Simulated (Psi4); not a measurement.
# C3H7N (azetidine) at revPBE/cc-pVDZ

What is the energy change on altering one bond length of C3H7N (azetidine) at revPBE/cc-pVDZ? 

The calculation is run with Psi4 1.11.

1 further run of the same task is left out (set aside as unsound or not needed). Runs told in other sessions of the task aren't counted.

## (1) The structure to begin with

The species is C3H7N (11 atoms), meant as a singlet with charge 0. SMILES: `C1CNC1`. The coordinates come from a PBE0-D4/def2-TZVP relaxation.

Bond lengths: C1–C2 1.537 Å, C2–N3 1.472 Å, C1–C4 1.537 Å, N3–C4 1.472 Å, C1–H5 1.090 Å, C1–H6 1.089 Å, C2–H7 1.099 Å, C2–H8 1.093 Å, N3–H9 1.012 Å, C4–H10 1.099 Å, C4–H11 1.093 Å. Some angles: C1–C2–N3 88.6°, C2–C1–C4 85.6°, C2–N3–C4 90.4°, C1–C4–N3 88.6°, C1–C2–H7 111.6°, C1–C2–H8 118.0°, N3–C2–H7 114.1°, N3–C2–H8 114.8°, C2–C1–H5 112.1°, C2–C1–H6 117.8°.

## (2) Energy and gradient at revPBE/cc-pVDZ

File run.py:

```python
import psi4

psi4.set_memory(2200000000)
psi4.set_num_threads(1)
psi4.set_output_file('psi4.out', False)

molecule = psi4.geometry("""
0 1
C     -0.695400     0.475810    -0.497970
C     -0.594330    -0.329730     0.806540
N      0.647910    -0.931170     0.296130
C      0.802540     0.175340    -0.661540
H     -1.300640    -0.032390    -1.248690
H     -0.999030     1.519150    -0.427920
H     -0.450250     0.325550     1.676690
H     -1.391130    -1.043390     1.031510
H      1.395250    -1.041810     0.969150
H      1.423960     1.003210    -0.293070
H      1.161100    -0.120580    -1.650830
units angstrom
symmetry c1
no_reorient
no_com
""")

psi4.set_options({
    'basis': 'cc-pVDZ',
    'reference': 'rks',
    'puream': True,
    'e_convergence': 1e-09,
    'd_convergence': 1e-08,
    'scf_type': 'pk',
    'dft_radial_points': 99,
    'dft_spherical_points': 590,
})

E = psi4.gradient("REVPBE")
print('gradient / Eh bohr^-1')
print(E.np.round(6))
```

Run with:

```bash
$ python run.py
```

psi4.out:

```text
[...]
  Running in c1 symmetry.
[...]
  Nuclear repulsion =  129.351746507173630
[...]
  Multiplicity = 1
[...]
  Nalpha       = 16
  Nbeta        = 16
[...]
    Number of basis functions: 91
[...]
   @RKS iter   1:  -172.75314338133504    1.47411e-01   9.81302e-03 ADIIS/DIIS
[...]
   @RKS iter  11:  -173.19281263805183   -2.43006e-11   4.66841e-09 DIIS
[...]
    Orbital Energies [Eh]
    ---------------------
    Doubly Occupied:
       1A    -13.983227     2A     -9.922131     3A     -9.922130
       4A     -9.900811     5A     -0.847494     6A     -0.645928
       7A     -0.601795     8A     -0.494027     9A     -0.459545
      10A     -0.424030    11A     -0.353198    12A     -0.334539
      13A     -0.313105    14A     -0.286057    15A     -0.273854
      16A     -0.173114
[...]
  @RKS Final Energy:  -173.19281263805183
   => Energetics <=
    Nuclear Repulsion Energy =            129.3517465071736297
    One-Electron Energy =                -488.5994809156922543
    Two-Electron Energy =                 211.8582256865507816
    DFT Exchange-Correlation Energy =     -25.8033039160839941
    Empirical Dispersion Energy =           0.0000000000000000
    VV10 Nonlocal Energy =                  0.0000000000000000
    Total Energy =                       -173.1928126380518336
[...]
 Multipole Moments:
 ------------------------------------------------------------------------------------
     Multipole            Electronic (a.u.)      Nuclear  (a.u.)        Total (a.u.)
 ------------------------------------------------------------------------------------
 L = 1.  Multiply by 2.5417464519 to convert [e a0] to [Debye]
 Dipole X            :         -2.6547244            2.7429186            0.0881941
 Dipole Y            :          7.8585848           -7.5209777            0.3376071
 Dipole Z            :          0.1775231            0.0225444            0.2000676
 Magnitude           :                                                    0.4022236
[...]
  -Total Gradient:
     Atom            X                  Y                   Z
    ------   -----------------  -----------------  -----------------
       1        0.001035435948    -0.001574967644     0.000443849637
       2       -0.000125471542     0.000147325461    -0.001384433760
       3        0.003454960776     0.013568297285     0.007955397661
       4       -0.001361827864    -0.000296927847    -0.000078330875
       5        0.006490898225     0.004952713720     0.007880010259
       6        0.003430812629    -0.010987822208    -0.000515271925
       7        0.000085877884    -0.007354098313    -0.009997276590
       8        0.009181827093     0.007746988113    -0.003277037523
       9       -0.010557541901     0.000968093566    -0.009712931023
      10       -0.007014315256    -0.009922930768    -0.002537941029
      11       -0.004619367124     0.002754598999     0.011225630076
[...]
```

On the terminal:

```text
gradient / Eh bohr^-1
[[ 1.0350e-03 -1.5750e-03  4.4400e-04]
 [-1.2500e-04  1.4700e-04 -1.3840e-03]
 [ 3.4550e-03  1.3568e-02  7.9550e-03]
 [-1.3620e-03 -2.9700e-04 -7.8000e-05]
 [ 6.4910e-03  4.9530e-03  7.8800e-03]
 [ 3.4310e-03 -1.0988e-02 -5.1500e-04]
 [ 8.6000e-05 -7.3540e-03 -9.9970e-03]
 [ 9.1820e-03  7.7470e-03 -3.2770e-03]
 [-1.0558e-02  9.6800e-04 -9.7130e-03]
 [-7.0140e-03 -9.9230e-03 -2.5380e-03]
 [-4.6190e-03  2.7550e-03  1.1226e-02]]
```

It took 38 s on 1 thread of AMD EPYC 7R43 (Zen 3), shared host; peak memory 1.2 GiB.

## (3) The distorted shape at the same level

File job.dat:

```
memory 2200 mb

molecule mol {
  0 1
  C
  C 1 R2
  N 2 R3 1 A3
  C 3 R4 2 A4 1 D4
  H 1 R5 2 A5 3 D5
  H 1 R6 5 A6 2 D6
  H 2 R7 3 A7 4 D7
  H 2 R8 7 A8 3 D8
  H 3 R9 4 A9 1 D9
  H 4 R10 3 A10 9 D10
  H 4 R11 10 A11 3 D11

  R2 = 1.536508
  R3 = 1.471533
  A3 = 88.5859
  R4 = 1.471532
  A4 = 90.40728
  D4 = 19.95255
  R5 = 1.090029
  A5 = 112.13705
  D5 = 93.008
  R6 = 1.088879
  A6 = 109.6458
  D6 = -132.803
  R7 = 1.098777
  A7 = 114.06269
  D7 = -93.15591
  R8 = 1.257
  A8 = 108.7817
  D8 = 129.61239
  R9 = 1.011788
  A9 = 115.94491
  D9 = -139.29442
  R10 = 1.098773
  A10 = 114.06285
  D10 = -26.18581
  R11 = 1.093082
  A11 = 108.78154
  D11 = -129.61212
  symmetry c1
}

set {
  basis                cc-pVDZ
  puream               true
  e_convergence        1e-09
  d_convergence        1e-08
  scf_type             pk
  dft_radial_points    99
  dft_spherical_points 590
}

E, wfn = gradient("revpbe", return_wfn=True)
oeprop(wfn, "DIPOLE", "LOWDIN_CHARGES", "MAYER_INDICES")
```

Run with:

```bash
$ psi4 -i job.dat -o job.out -n 1
```

job.out, cut to the lines that bear on the results:

```text
[...]
  Running in c1 symmetry.
[...]
  Nuclear repulsion =  128.694817545340584
[...]
  Multiplicity = 1
[...]
  Nalpha       = 16
  Nbeta        = 16
[...]
    Number of basis functions: 91
[...]
   @RKS iter   1:  -172.73832913944500    1.22052e-01   9.86916e-03 DIIS/ADIIS
[...]
   @RKS iter  12:  -173.18439741046660   -9.57812e-12   3.93831e-09 DIIS
[...]
    Orbital Energies [Eh]
    ---------------------
    Doubly Occupied:
       1A    -13.986834     2A     -9.937102     3A     -9.924651
       4A     -9.902932     5A     -0.849919     6A     -0.647904
       7A     -0.596787     8A     -0.492279     9A     -0.460486
      10A     -0.416441    11A     -0.355262    12A     -0.331225
      13A     -0.313619    14A     -0.287840    15A     -0.270774
      16A     -0.175280
[...]
  @RKS Final Energy:  -173.18439741046660
   => Energetics <=
    Nuclear Repulsion Energy =            128.6948175453405838
    One-Electron Energy =                -487.2757773300248800
    Two-Electron Energy =                 211.1480921662557648
    DFT Exchange-Correlation Energy =     -25.7515297920380739
    Empirical Dispersion Energy =           0.0000000000000000
    VV10 Nonlocal Energy =                  0.0000000000000000
    Total Energy =                       -173.1843974104666017
[...]
  -Total Gradient:
     Atom            X                  Y                   Z
    ------   -----------------  -----------------  -----------------
       1        0.001397082214    -0.002113967955     0.000796012628
       2        0.048092860286    -0.020909091403    -0.028091948380
       3        0.015006523965     0.001935640321    -0.001170389347
       4       -0.000846954291     0.000278469609    -0.000004745513
       5        0.010023654417    -0.000692106230     0.004681519084
       6       -0.006532038566    -0.007955070050     0.005222003480
       7       -0.006755038695    -0.007370787670    -0.006524801958
       8       -0.044443484047     0.021179536638     0.024932632410
       9       -0.008502867971     0.006046945217    -0.009983546303
      10       -0.011873581265     0.000945336775     0.002448805810
      11        0.004436228440     0.008654232703     0.007694883211
[...]
```

Wall time 41 s (1 thread of AMD EPYC 7R43 (Zen 3), shared host); peak memory 1.2 GiB.

## (4) Outcome

Level: revPBE/cc-pVDZ.

| quantity | value |
| --- | --- |
| first shape: total energy | -173.19281 Eh |
| first shape: dipole moment | 1.02 D |
| first shape: HOMO energy | -4.71 eV |
| first shape: LUMO energy | 1.06 eV |
| first shape: HOMO–LUMO gap | 5.77 eV |
| first shape: largest force on an atom | 0.828 eV/Å |
| distorted shape: total energy | -173.18440 Eh |
| distorted shape: dipole moment | 1.14 D |
| distorted shape: HOMO energy | -4.77 eV |
| distorted shape: LUMO energy | 0.98 eV |
| distorted shape: HOMO–LUMO gap | 5.75 eV |
| distorted shape: largest force on an atom | 3.059 eV/Å |
| energy change with the C2–H8 bond stretched from 1.093 to 1.257 Å | 0.229 eV |

What this shows: With the C2–H8 bond stretched from 1.093 to 1.257 Å the energy rises by 0.23 eV (5.3 kcal/mol). The first shape isn't relaxed at this level, so the change isn't measured from a minimum. The largest force (first shape) is 0.83 eV/Å: the shape isn't a stationary point for this species at this level. With no_com the log's rotational constants are taken about the origin, not the centre of mass, so they aren't the molecule's.
